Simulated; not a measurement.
Born–Oppenheimer molecular dynamics of C₂H₆N (9 atoms, charge 0, multiplicity 2). It starts at the highest image of a converged band. Of that band: The profile has 3 maxima (images 1, 3, 5) with wells between them (images 2, 4): this band takes more than one step, which may be the mechanism or a detour left from its start path. Neighbouring images differ by up to 1.5 eV, so the band resolves the path poorly. A vibrational analysis at the climbing image gives one clearly imaginary mode, 2038i cm⁻¹: a first-order saddle point.

Computed with UKS PBE0-D4/def2-SVP.

- ensemble: NVE (velocity Verlet)
- time step: 0.5 fs
- steps asked: 200
- starting velocities drawn for: 300 K
- seed: 12239

First frame:

```xyz
9
Properties=species:S:1:pos:R:3
C -0.438 0.612 -0.547
C 0.724 -0.192 -0.034
N -0.015 -0.559 1.201
H -0.871 0.311 0.738
H -1.099 0.140 -1.283
H -0.334 1.700 -0.630
H 1.611 0.409 0.214
H 1.038 -1.044 -0.656
H -0.527 -1.425 0.980
```

**Question.** How far do the bonds stretch over the last three quarters of this one trajectory? (Pairs bonded in most of those frames.)

**Answer.** 
```json
{"bond": "C1–C2", "mean (Å)": "1.516", "spread (Å)": "0.040", "shortest": "1.44", "longest": "1.59"}
{"bond": "C1–H5", "mean (Å)": "1.107", "spread (Å)": "0.029", "shortest": "1.06", "longest": "1.16"}
{"bond": "C1–H6", "mean (Å)": "1.108", "spread (Å)": "0.020", "shortest": "1.06", "longest": "1.15"}
{"bond": "C2–N3", "mean (Å)": "1.452", "spread (Å)": "0.037", "shortest": "1.41", "longest": "1.54"}
{"bond": "C2–H7", "mean (Å)": "1.111", "spread (Å)": "0.016", "shortest": "1.09", "longest": "1.14"}
{"bond": "C2–H8", "mean (Å)": "1.114", "spread (Å)": "0.028", "shortest": "1.06", "longest": "1.17"}
{"bond": "N3–H4", "mean (Å)": "1.033", "spread (Å)": "0.075", "shortest": "0.91", "longest": "1.15"}
{"bond": "N3–H9", "mean (Å)": "1.024", "spread (Å)": "0.044", "shortest": "0.94", "longest": "1.13"}
```

Mean temperature of the second half: 1014 K. The conserved energy stayed within 0.74 meV per atom of its start (net change -0.24 meV per atom), so the integration is sound. The kinetic energy rose, since the run started high on the potential surface and went downhill. A run of 0.1 ps of so small a system gives no equilibrium averages.

Run time: 4.5 min on 2 threads of Intel(R) Xeon(R) Platinum 8559C (Emerald Rapids), on a shared host, peak memory 0.17 GiB.
